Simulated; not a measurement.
# Energy profile

The step: C₃H₈O (CCOC) → CH₄O ([CH3][OH]) + C₂H₄ (C=C); bonds formed: O1–H9; bonds broken: O1–C3, C6–H9 (atoms numbered as in the saddle structure below).

O1  (-0.866, -0.435, 0.066)
C2  (-0.638, -1.193, -1.095)
C3  (0.058, 1.134, 0.212)
H4  (-0.799, 1.764, 0.420)
H5  (0.431, 1.202, -0.806)
C6  (0.898, 0.680, 1.254)
H7  (1.934, 0.464, 1.022)
H8  (0.698, 1.020, 2.263)
H9  (0.034, -0.424, 0.896)
H10  (0.429, -1.217, -1.361)
H11  (-0.978, -2.220, -0.936)
H12  (-1.201, -0.775, -1.935)
(Å)

Electronic energies by CCSD(T) at an estimated basis limit (MP2 extrapolated from triple and quadruple zeta, plus CCSD(T) − MP2 in triple zeta), on PBE0-D4/def2-TZVP structures; C3H8O, closed shell; no counterpoise correction. Program: an electronic-structure code. Basis: def2-TZVPP and def2-QZVPP. Cores are frozen in the correlated methods. Extrapolation: Hartree–Fock as exp(−7.88 √X), correlation as X^−2.97.

Question: Give the profile in kcal/mol, counted from the start structure. (An estimate is asked for; the value comes from the calculation.)

Answer: The calculation gives:
```json
{"point": "start structure", "kcal/mol": "0.00"}
{"point": "saddle", "kcal/mol": "69.83"}
{"point": "end structure", "kcal/mol": "14.94"}
{"point": "separated: CH4O (linked as [CH3][OH]; O1, C2, H9, H10, H11, H12; singlet) + C2H4 (linked as [CH2][CH2]; C3, H4, H5, C6, H7, H8; singlet)", "kcal/mol": "17.79"}
```

The T1 diagnostic stays at or below 0.017.

For scale, one of the runs: CCSD(T)/def2-TZVPP, 236 basis functions (an equivalent command: `dft run in.yaml --threads 4`). Hardware: 4 CPU threads, shared host. Wall time 100 s; peak host memory 4.6 GiB.
